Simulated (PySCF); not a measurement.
Compound: C₅H₂O.
SMILES with atom numbers: `[CH:1]#[C:2][C:3]#[C:4][CH:5]=[O:6]` (hydrogens: H7 on C1; H8 on C5)

Structure used (PBE0-D3(BJ)/def2-SVP), in Å, numbered top down from 1:
```
atom  x, y, z in Å
C1     2.817    0.741    0.353
C2     1.649    0.434    0.204
C3     0.337    0.090    0.036
C4    -0.835   -0.218   -0.121
C5    -2.225   -0.593   -0.257
O6    -2.875   -0.423   -1.257
H7     3.849    1.012    0.486
H8    -2.662   -1.062    0.658
```

Computed, not measured: MP2 and CCSD/aug-cc-pVDZ in PySCF, restricted Hartree–Fock reference, 6 core orbitals frozen, non-relativistic, gas phase, PBE0-D3(BJ)/def2-SVP geometry.

E(HF) = -265.24800 Eh.

Task: How large is the problem?

Result: 156 basis functions and 40 electrons; 6 orbitals frozen, which leaves o = 14 correlated occupied and v = 136 virtual orbitals. That is o·v = 1904 singles and o·v(o·v + 1)/2 = 1813560 distinct closed-shell doubles amplitudes before symmetry; the costliest CCSD step grows as o²v⁴ = 6.7 × 10^10.

Task: What are the MP2 and CCSD correlation energies?

Result: MP2 -0.8321 Eh and CCSD -0.8476 Eh, which gives totals of -266.08012 and -266.09559 Eh. That is 0.824 eV for each correlated electron at CCSD (2225 kJ/mol in all, 0.319 % of the total energy); MP2 gives 98.2 % of the CCSD value.

Task: What is the T1 diagnostic?

Result: 0.0158, below the customary warning level of 0.02. It is the norm of the spatial-orbital singles amplitudes over the root of the number of correlated electrons, so the norm is 0.084.

Task: How does correlation change the dipole moment?

Result: HF gives 3.58 D and CCSD (unrelaxed density) 3.02 D, a change of -0.56 D.

Connected triples and the basis-set limit are missing.

The job also held the EOM ionisation roots. The run took 6.2 min on one thread, Arm Neoverse V2 (aarch64), no GPU, shared host with 96 logical CPUs at a one-minute load of 68, and the process peaked at 2.9 GiB of memory.
